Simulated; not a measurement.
Molecular dynamics of BClFH$_{3}$

The input (input.yaml):

```yaml
crystal:
  periodic: [false, false, false]
  atoms:
    - { symbol: B, position_ang: [0.010119, -0.184057, 0.027216] }
    - { symbol: F, position_ang: [0.011578, 0.146619, 1.542386] }
    - { symbol: H, position_ang: [1.055575, 0.104833, -0.467501] }
    - { symbol: H, position_ang: [-1.056486, 0.046523, -0.452418] }
    - { symbol: Cl, position_ang: [0.06877, -2.165388, 0.533891] }
    - { symbol: H, position_ang: [0.047744, -1.063229, 1.628025] }
basis:
  gaussian: { orbitals: def2-mTZVP }
hamiltonian:
  xc: pbe
md:
  timestep: 0.5
  n_steps: 200
  ensemble: nve
  temperature: 300.0
  initial_velocities: maxwell_boltzmann
  seed: 5717
```

Launched with:

```bash
$ dft run input.yaml --threads 1 --pin off --max-ram 2048MiB --backend cpu --events-out ev --progress --plain --runs-dir out
```

It starts at the highest image of a converged band, a first-order saddle point between two minima.

Output, in part (one step line in 4, the closing report, with atoms numbered from 0):

```
md step     0: t =     0.00 fs  T =   300.0 K  F+E_penalty+E_count = -15957.26016874 eV  E_kin = 0.155112 eV  conserved = -15957.10505674 eV  (25 SCF iters)
md step     4: t =     2.00 fs  T =   158.6 K  F+E_penalty+E_count = -15957.18603646 eV  E_kin = 0.081981 eV  conserved = -15957.10405563 eV  (30 SCF iters)
md step     8: t =     4.00 fs  T =   122.7 K  F+E_penalty+E_count = -15957.16744529 eV  E_kin = 0.063420 eV  conserved = -15957.10402542 eV  (31 SCF iters)
md step    12: t =     6.00 fs  T =   212.6 K  F+E_penalty+E_count = -15957.21481946 eV  E_kin = 0.109904 eV  conserved = -15957.10491554 eV  (31 SCF iters)
md step    16: t =     8.00 fs  T =    99.7 K  F+E_penalty+E_count = -15957.15559092 eV  E_kin = 0.051527 eV  conserved = -15957.10406343 eV  (26 SCF iters)
md step    20: t =    10.00 fs  T =    65.6 K  F+E_penalty+E_count = -15957.13775936 eV  E_kin = 0.033914 eV  conserved = -15957.10384572 eV  (31 SCF iters)
md step    24: t =    12.00 fs  T =   199.1 K  F+E_penalty+E_count = -15957.20763320 eV  E_kin = 0.102926 eV  conserved = -15957.10470688 eV  (30 SCF iters)
md step    28: t =    14.00 fs  T =   170.1 K  F+E_penalty+E_count = -15957.19261953 eV  E_kin = 0.087943 eV  conserved = -15957.10467697 eV  (31 SCF iters)
md step    32: t =    16.00 fs  T =    48.7 K  F+E_penalty+E_count = -15957.12873481 eV  E_kin = 0.025173 eV  conserved = -15957.10356153 eV  (32 SCF iters)
md step    36: t =    18.00 fs  T =   187.6 K  F+E_penalty+E_count = -15957.20176540 eV  E_kin = 0.096996 eV  conserved = -15957.10476933 eV  (30 SCF iters)
md step    40: t =    20.00 fs  T =   199.7 K  F+E_penalty+E_count = -15957.20781910 eV  E_kin = 0.103253 eV  conserved = -15957.10456570 eV  (31 SCF iters)
md step    44: t =    22.00 fs  T =    98.6 K  F+E_penalty+E_count = -15957.15483412 eV  E_kin = 0.050977 eV  conserved = -15957.10385694 eV  (29 SCF iters)
md step    48: t =    24.00 fs  T =   163.1 K  F+E_penalty+E_count = -15957.18854456 eV  E_kin = 0.084321 eV  conserved = -15957.10422340 eV  (31 SCF iters)
md step    52: t =    26.00 fs  T =   249.0 K  F+E_penalty+E_count = -15957.23363831 eV  E_kin = 0.128728 eV  conserved = -15957.10491006 eV  (31 SCF iters)
md step    56: t =    28.00 fs  T =   152.1 K  F+E_penalty+E_count = -15957.18249266 eV  E_kin = 0.078640 eV  conserved = -15957.10385260 eV  (30 SCF iters)
md step    60: t =    30.00 fs  T =   237.8 K  F+E_penalty+E_count = -15957.22725092 eV  E_kin = 0.122961 eV  conserved = -15957.10428946 eV  (30 SCF iters)
md step    64: t =    32.00 fs  T =   364.1 K  F+E_penalty+E_count = -15957.29325787 eV  E_kin = 0.188275 eV  conserved = -15957.10498268 eV  (31 SCF iters)
md step    68: t =    34.00 fs  T =   254.9 K  F+E_penalty+E_count = -15957.23579582 eV  E_kin = 0.131813 eV  conserved = -15957.10398287 eV  (31 SCF iters)
md step    72: t =    36.00 fs  T =   267.1 K  F+E_penalty+E_count = -15957.24187540 eV  E_kin = 0.138098 eV  conserved = -15957.10377725 eV  (31 SCF iters)
md step    76: t =    38.00 fs  T =   476.3 K  F+E_penalty+E_count = -15957.35122855 eV  E_kin = 0.246264 eV  conserved = -15957.10496427 eV  (31 SCF iters)
md step    80: t =    40.00 fs  T =   455.9 K  F+E_penalty+E_count = -15957.34033225 eV  E_kin = 0.235706 eV  conserved = -15957.10462642 eV  (31 SCF iters)
md step    84: t =    42.00 fs  T =   400.9 K  F+E_penalty+E_count = -15957.31099050 eV  E_kin = 0.207295 eV  conserved = -15957.10369577 eV  (26 SCF iters)
md step    88: t =    44.00 fs  T =   590.1 K  F+E_penalty+E_count = -15957.41036477 eV  E_kin = 0.305124 eV  conserved = -15957.10524054 eV  (31 SCF iters)
md step    92: t =    46.00 fs  T =   519.9 K  F+E_penalty+E_count = -15957.37318648 eV  E_kin = 0.268808 eV  conserved = -15957.10437887 eV  (31 SCF iters)
md step    96: t =    48.00 fs  T =   432.8 K  F+E_penalty+E_count = -15957.32782631 eV  E_kin = 0.223801 eV  conserved = -15957.10402556 eV  (30 SCF iters)
md step   100: t =    50.00 fs  T =   488.9 K  F+E_penalty+E_count = -15957.35724813 eV  E_kin = 0.252784 eV  conserved = -15957.10446421 eV  (30 SCF iters)
md step   104: t =    52.00 fs  T =   571.1 K  F+E_penalty+E_count = -15957.40029127 eV  E_kin = 0.295297 eV  conserved = -15957.10499464 eV  (31 SCF iters)
md step   108: t =    54.00 fs  T =   481.5 K  F+E_penalty+E_count = -15957.35325068 eV  E_kin = 0.248936 eV  conserved = -15957.10431423 eV  (30 SCF iters)
md step   112: t =    56.00 fs  T =   483.2 K  F+E_penalty+E_count = -15957.35368420 eV  E_kin = 0.249846 eV  conserved = -15957.10383776 eV  (30 SCF iters)
md step   116: t =    58.00 fs  T =   707.4 K  F+E_penalty+E_count = -15957.47143467 eV  E_kin = 0.365773 eV  conserved = -15957.10566208 eV  (30 SCF iters)
md step   120: t =    60.00 fs  T =   571.0 K  F+E_penalty+E_count = -15957.39894773 eV  E_kin = 0.295239 eV  conserved = -15957.10370855 eV  (26 SCF iters)
md step   124: t =    62.00 fs  T =   621.7 K  F+E_penalty+E_count = -15957.42603730 eV  E_kin = 0.321441 eV  conserved = -15957.10459649 eV  (30 SCF iters)
md step   128: t =    64.00 fs  T =   723.1 K  F+E_penalty+E_count = -15957.47845629 eV  E_kin = 0.373881 eV  conserved = -15957.10457520 eV  (30 SCF iters)
md step   132: t =    66.00 fs  T =   733.3 K  F+E_penalty+E_count = -15957.48405880 eV  E_kin = 0.379132 eV  conserved = -15957.10492715 eV  (31 SCF iters)
md step   136: t =    68.00 fs  T =   608.4 K  F+E_penalty+E_count = -15957.41854006 eV  E_kin = 0.314581 eV  conserved = -15957.10395922 eV  (29 SCF iters)
md step   140: t =    70.00 fs  T =   722.3 K  F+E_penalty+E_count = -15957.47838514 eV  E_kin = 0.373455 eV  conserved = -15957.10493036 eV  (31 SCF iters)
md step   144: t =    72.00 fs  T =   733.5 K  F+E_penalty+E_count = -15957.48419798 eV  E_kin = 0.379247 eV  conserved = -15957.10495097 eV  (30 SCF iters)
md step   148: t =    74.00 fs  T =   564.9 K  F+E_penalty+E_count = -15957.39560525 eV  E_kin = 0.292062 eV  conserved = -15957.10354349 eV  (30 SCF iters)
md step   152: t =    76.00 fs  T =   694.0 K  F+E_penalty+E_count = -15957.46378067 eV  E_kin = 0.358809 eV  conserved = -15957.10497166 eV  (31 SCF iters)
md step   156: t =    78.00 fs  T =   738.4 K  F+E_penalty+E_count = -15957.48625697 eV  E_kin = 0.381762 eV  conserved = -15957.10449515 eV  (31 SCF iters)
md step   160: t =    80.00 fs  T =   694.0 K  F+E_penalty+E_count = -15957.46361038 eV  E_kin = 0.358846 eV  conserved = -15957.10476427 eV  (31 SCF iters)
md step   164: t =    82.00 fs  T =   644.9 K  F+E_penalty+E_count = -15957.43715622 eV  E_kin = 0.333415 eV  conserved = -15957.10374169 eV  (31 SCF iters)
md step   168: t =    84.00 fs  T =   832.9 K  F+E_penalty+E_count = -15957.53626397 eV  E_kin = 0.430652 eV  conserved = -15957.10561161 eV  (29 SCF iters)
md step   172: t =    86.00 fs  T =   670.3 K  F+E_penalty+E_count = -15957.45041023 eV  E_kin = 0.346575 eV  conserved = -15957.10383498 eV  (30 SCF iters)
md step   176: t =    88.00 fs  T =   665.6 K  F+E_penalty+E_count = -15957.44868480 eV  E_kin = 0.344118 eV  conserved = -15957.10456723 eV  (31 SCF iters)
md step   180: t =    90.00 fs  T =   735.1 K  F+E_penalty+E_count = -15957.48468574 eV  E_kin = 0.380088 eV  conserved = -15957.10459813 eV  (31 SCF iters)
md step   184: t =    92.00 fs  T =   709.9 K  F+E_penalty+E_count = -15957.47191436 eV  E_kin = 0.367047 eV  conserved = -15957.10486752 eV  (30 SCF iters)
md step   188: t =    94.00 fs  T =   572.6 K  F+E_penalty+E_count = -15957.40003253 eV  E_kin = 0.296035 eV  conserved = -15957.10399798 eV  (28 SCF iters)
md step   192: t =    96.00 fs  T =   672.6 K  F+E_penalty+E_count = -15957.45266558 eV  E_kin = 0.347742 eV  conserved = -15957.10492335 eV  (30 SCF iters)
md step   196: t =    98.00 fs  T =   677.7 K  F+E_penalty+E_count = -15957.45534629 eV  E_kin = 0.350416 eV  conserved = -15957.10493018 eV  (29 SCF iters)
md step   200: t =   100.00 fs  T =   514.4 K  F+E_penalty+E_count = -15957.36949950 eV  E_kin = 0.265954 eV  conserved = -15957.10354523 eV  (26 SCF iters)
Total energy: -15957.36953446 eV, -586.4225140979 hartree
Atom 0 at     0.029050    -0.722177    -0.346095 Å, force    -0.317093     1.849103    -1.212366 eV/Å
Atom 1 at    -0.001786     0.666554     2.065073 Å, force     0.092285    -1.728036     0.445774 eV/Å
Atom 2 at     1.117567    -0.214106    -0.698135 Å, force    -1.082946    -0.360624     0.368217 eV/Å
Atom 3 at    -1.116647    -0.250298    -0.582514 Å, force     1.300069    -0.331044     0.234530 eV/Å
Atom 4 at     0.070303    -2.285211     0.356799 Å, force     0.088778    -1.066101     0.622447 eV/Å
Atom 5 at     0.040849    -0.262080     2.368893 Å, force    -0.081092     1.636702    -0.458602 eV/Å
Dipole moment:     0.018317    -0.269564     0.115038 e Å
```

The run went to its last step. The conserved energy stayed within 0.28 meV per atom of its start (net change 0.25 meV per atom), so the integration is sound. The kinetic energy rose, since the run started high on the potential surface and went downhill. It ends in pieces (BClH2 + FH), so much of that is their flight and rotation, not heat. A run of 0.1 ps of so small a system gives no equilibrium averages. The orbitals stay closed-shell, which can raise the energy where a bond breaks towards radicals; this wasn't checked here.

Between its relaxed ends the band would form B1–Cl5, F2–H6 and break B1–F2, Cl5–H6. These pairs go: B1–Cl5 2.05 → 1.71 Å, F2–H6 1.21 → 0.98 Å, B1–F2 1.55 → 2.78 Å, Cl5–H6 1.55 → 2.85 Å. In the last frame they stand as after the step (other bonds may differ from the relaxed reactants and products). It ends as BClH2 + FH. Pairs count as bonded within 1.25 times the sum of covalent radii (0.12 Å more for H–H).

Last frame:

```xyz
6
Properties=species:S:1:pos:R:3
B 0.029 -0.722 -0.346
F -0.002 0.667 2.065
H 1.118 -0.214 -0.698
H -1.117 -0.250 -0.583
Cl 0.070 -2.285 0.357
H 0.041 -0.262 2.369
```

Time of the run: 4.7 min on 1 thread of Intel(R) Xeon(R) Platinum 8259CL CPU @ 2.50GHz (Skylake/Cascade Lake), with other jobs on the host, peak memory 0.12 GiB.
